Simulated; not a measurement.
Molecule: C4H3O (charge -1, singlet). SMILES: [c-]1ccoc1
Structure (B3LYP-D3(BJ)/def2-TZVP minimum search):
```
C
O 1 1.3590
C 1 1.3618 2 110.50
H 1 1.0817 2 115.58 3 180.00
H 3 1.0860 1 123.41 4 0.00
C 2 1.4297 1 103.34 4 180.00
C 6 1.3578 2 115.23 1 0.00
H 6 1.0823 7 134.04 3 -180.00
```
Charge -1, spin multiplicity 1.

Computed values are from the program. Spin-orbit coupling is left out. No relativistic terms.

```json
{
 "zero_point_energy": "34.6 kcal/mol at B3LYP-D3(BJ)/def2-TZVP, harmonic",
 "highest_harmonic_wavenumber": "3188 cm⁻¹ at B3LYP-D3(BJ)/def2-TZVP",
 "entropy, 298 K, 1 atm": "65.2 cal/(mol K), RRHO at B3LYP-D3(BJ)/def2-TZVP",
 "T1 diagnostic": "0.017 at CCSD/cc-pVTZ"
}
```

The Hartree-Fock reference is unstable (checked in the largest basis), which strains HF and MP2.
